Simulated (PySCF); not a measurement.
Isomers of C2H2Cl2F2. Method: PBE0-D3(BJ)/def2-SVP geometry optimisation, gas phase (PySCF 2.14.0). One conformer each; no zero-point energy, no entropy. No frequencies were run at this level. Point groups hold within 0.08 Å.

**Question.** Rank from lowest to highest electronic energy at this level (kcal/mol).
A. `[F:1][C:2]([F:3])([Cl:4])[CH2:5][Cl:6]` with F1–C2–C5–Cl6 177°
B. `[F:1][CH:2]([F:3])[CH:4]([Cl:5])[Cl:6]` with F1–C2–C4–Cl5 -66° (1,1-dichloro-2,2-difluoroethane)

**Answer.** A (0.0), B (6.2).

| SMILES | E (Eh) | E rel (kcal/mol) | dipole (D) | point group | A, B, C (MHz) |
| --- | --- | --- | --- | --- | --- |
| FC(F)(Cl)CCl | -1196.42637 | 0.0 | 1.72 | C1 | 3264, 1683, 1403 |
| FC(F)C(Cl)Cl | -1196.41644 | 6.2 | 2.08 | C1 | 2692, 1926, 1376 |

**Question.** How do the relative energies change in single points at PBE0/pcSseg-1 (no added dispersion term) on the same geometries?

**Answer.** 
| SMILES | PBE0-D3(BJ)/def2-SVP (kcal/mol) | PBE0/pcSseg-1 (kcal/mol) | shift |
| --- | --- | --- | --- |
| FC(F)(Cl)CCl | 0.0 | 0.0 | 0.0 |
| FC(F)C(Cl)Cl | 6.2 | 5.1 | -1.1 |

Each column counts from its own lowest isomer. The order is unchanged; the largest shift is 1.1 kcal/mol.

**Question.** As an exercise, what shares would exp(−E/RT) give at 1000 K from these electronic energies alone (no entropy, no degeneracies)?

**Answer.** RT = 1.987 kcal/mol: FC(F)(Cl)CCl 95.8 %, FC(F)C(Cl)Cl 4.2 %.

Wall time of the runs with 8 atoms in the input: PBE0/pcSseg-1 NMR shielding (2 runs), 7.9 to 19 s each; PBE0-D3(BJ)/def2-SVP geometry optimisation (2 runs), 20 to 32 s each. They ran on one thread of Arm Neoverse V2 or Intel Xeon Platinum 8259CL. Each time covers all that its run computed. The hosts were shared with other jobs, which can slow a run.
